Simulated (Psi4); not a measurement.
# C3H2O (2-cyclopropen-1-one) at B3LYP/def2-SVP (sweep point 8)

Aim: the vertical ionisation energy of C3H2O (2-cyclopropen-1-one) at B3LYP/def2-SVP (sweep point 8), from 2 runs. 

The calculation is run with Psi4 1.11.

2 further runs of the same task are left out: 2 set aside as unsound or not needed.

### Step 1. Starting point

The species is C3H2O (6 atoms), meant as a singlet with charge 0. As SMILES, `O=c1cc1`. The shape is that of a PBE0-D4/def2-TZVP optimisation.

Bond lengths: O1–C2 1.196 Å, C2–C3 1.424 Å, C2–C4 1.424 Å, C3–C4 1.339 Å, C3–H5 1.083 Å, C4–H6 1.083 Å. Angles: O1–C2–C3 152.0°, O1–C2–C4 152.0°, C3–C2–C4 56.1°, C2–C3–C4 62.0°, C2–C4–C3 62.0°, C2–C3–H5 154.0°, C4–C3–H5 144.1°, C2–C4–H6 154.0°, C3–C4–H6 144.1°.

### Step 2. A single-point energy at B3LYP/def2-SVP (sweep point 8)

calc.in reads:

```
memory 1600 MB

molecule molecule1 {
  0 1
  O     -0.019410    -1.860760     0.851810
  C     -0.008060    -0.772930     0.353820
  C      0.589100     0.229390    -0.462270
  C     -0.581400     0.509900     0.123850
  H      1.361720     0.623210    -1.110520
  H     -1.341940     1.271190     0.243330
  symmetry c1
}

set puream true
set scf_type pk
set dft_radial_points 99
set dft_spherical_points 590

E, wfn = energy('b3lyp/def2-SVP', return_wfn=True)
```

Run with:

```console
$ psi4 calc.in calc.out -n 1
```

calc.out (excerpt; [...] marks lines left out):

```text
[...]
  Running in c1 symmetry.
[...]
  Nuclear repulsion =   96.039462952023001
[...]
  Multiplicity = 1
[...]
  Nalpha       = 14
  Nbeta        = 14
[...]
    Number of basis functions: 66
[...]
   @RKS iter   1:  -190.30536174449327   -7.71809e-02   9.57167e-03 DIIS/ADIIS
[...]
   @RKS iter   8:  -190.50330114066318   -3.54981e-08   4.53349e-07 DIIS
[...]
    Orbital Energies [Eh]
    ---------------------
    Doubly Occupied:
       1A    -19.113980     2A    -10.295302     3A    -10.247693
       4A    -10.246935     5A     -1.029136     6A     -0.920493
       7A     -0.601902     8A     -0.586233     9A     -0.465912
      10A     -0.438742    11A     -0.429762    12A     -0.394236
      13A     -0.306823    14A     -0.242646
[...]
  @RKS Final Energy:  -190.50330114066318
   => Energetics <=
    Nuclear Repulsion Energy =             96.0394629520230012
    One-Electron Energy =                -447.5963163994576917
    Two-Electron Energy =                 181.7125407177406942
    DFT Exchange-Correlation Energy =     -20.6589884109691582
    Empirical Dispersion Energy =           0.0000000000000000
    VV10 Nonlocal Energy =                  0.0000000000000000
    Total Energy =                       -190.5033011406631829
[...]
 Multipole Moments:
 ------------------------------------------------------------------------------------
     Multipole            Electronic (a.u.)      Nuclear  (a.u.)        Total (a.u.)
 ------------------------------------------------------------------------------------
 L = 1.  Multiply by 2.5417464519 to convert [e a0] to [Debye]
 Dipole X            :         -0.0141267            0.0287115            0.0145848
 Dipole Y            :         -1.3534883            2.7504424            1.3969542
 Dipole Z            :          0.6195755           -1.2590672           -0.6394917
 Magnitude           :                                                    1.5364385
[...]
```

Run time: 10 s. Hardware: 1 thread of Intel Xeon at 2.70GHz, shared host; peak memory 0.82 GiB.

### Step 3. The doublet cation at the same level

input.dat reads:

```
memory 1600 mb

molecule system {
  1 2
  O     -0.019410    -1.860760     0.851810
  C     -0.008060    -0.772930     0.353820
  C      0.589100     0.229390    -0.462270
  C     -0.581400     0.509900     0.123850
  H      1.361720     0.623210    -1.110520
  H     -1.341940     1.271190     0.243330
  symmetry c1
}

set {
  reference            uks
  puream               true
  scf_type             pk
  dft_radial_points    99
  dft_spherical_points 590
  maxiter              100
}

e, wfn = energy("b3lyp/def2-SVP", return_wfn=True)
```

Run with:

```console
$ psi4 -i input.dat -o output.dat -n 1
```

output.dat (excerpt; [...] marks lines left out):

```text
[...]
  Running in c1 symmetry.
[...]
  Nuclear repulsion =   96.039462952023001
[...]
  Multiplicity = 2
[...]
  Nalpha       = 14
  Nbeta        = 13
[...]
    Number of basis functions: 66
[...]
   @UKS iter   1:  -190.08461739838467    1.43563e-01   5.48433e-03 ADIIS/DIIS
[...]
   @UKS iter   9:  -190.15383545648154   -3.71699e-08   5.79193e-07 DIIS
[...]
   @S^2 Observed:                7.566221648E-01
[...]
    Orbital Energies [Eh]
    ---------------------
    Alpha Occupied:
       1A    -19.511384     2A    -10.604092     3A    -10.546157
       4A    -10.545391     5A     -1.396127     6A     -1.227382
       7A     -0.878118     8A     -0.855532     9A     -0.799360
      10A     -0.766086    11A     -0.747894    12A     -0.688552
      13A     -0.617231    14A     -0.599525
    Alpha Virtual:
      15A     -0.308322    16A     -0.261292    17A     -0.146181
      18A     -0.116276    19A     -0.115018    20A     -0.083734
      21A     -0.030941    22A      0.067029    23A      0.101664
      24A      0.166734    25A      0.185530    26A      0.266376
[...]
  @UKS Final Energy:  -190.15383545648154
   => Energetics <=
    Nuclear Repulsion Energy =             96.0394629520230012
    One-Electron Energy =                -439.0070951712880856
    Two-Electron Energy =                 173.1601262353443644
    DFT Exchange-Correlation Energy =     -20.3463294725608499
    Empirical Dispersion Energy =           0.0000000000000000
    VV10 Nonlocal Energy =                  0.0000000000000000
    Total Energy =                       -190.1538354564815450
[...]
 Multipole Moments:
 ------------------------------------------------------------------------------------
     Multipole            Electronic (a.u.)      Nuclear  (a.u.)        Total (a.u.)
 ------------------------------------------------------------------------------------
 L = 1.  Multiply by 2.5417464519 to convert [e a0] to [Debye]
 Dipole X            :         -0.0142818            0.0287115            0.0144297
 Dipole Y            :         -1.3683998            2.7504424            1.3820426
 Dipole Z            :          0.6264029           -1.2590672           -0.6326643
 Magnitude           :                                                    1.5200375
[...]
```

Run time: 17 s. Hardware: 1 thread of Intel Xeon at 2.70GHz, shared host; peak memory 0.82 GiB.

### Step 4. Summary of results

Level: B3LYP/def2-SVP (sweep point 8).

| quantity | value |
| --- | --- |
| singlet C3H2O: total energy | -190.50330 Eh |
| singlet C3H2O: dipole moment | 3.91 D |
| singlet C3H2O: HOMO energy | -6.60 eV |
| singlet C3H2O: LUMO energy | -1.24 eV |
| singlet C3H2O: HOMO–LUMO gap | 5.36 eV |
| doublet cation: total energy | -190.15384 Eh |
| doublet cation: HOMO energy (highest over α and β) | -16.31 eV |
| doublet cation: LUMO energy (lowest over α and β) | -12.42 eV |
| doublet cation: ⟨S²⟩ | 0.757 |
| vertical ionisation energy (to the doublet cation) | 9.509 eV |

**Reading.** The vertical ionisation energy comes to 9.51 eV (918 kJ/mol). −ε(HOMO) before ionisation, 6.60 eV, is 2.91 eV below this ionisation energy.
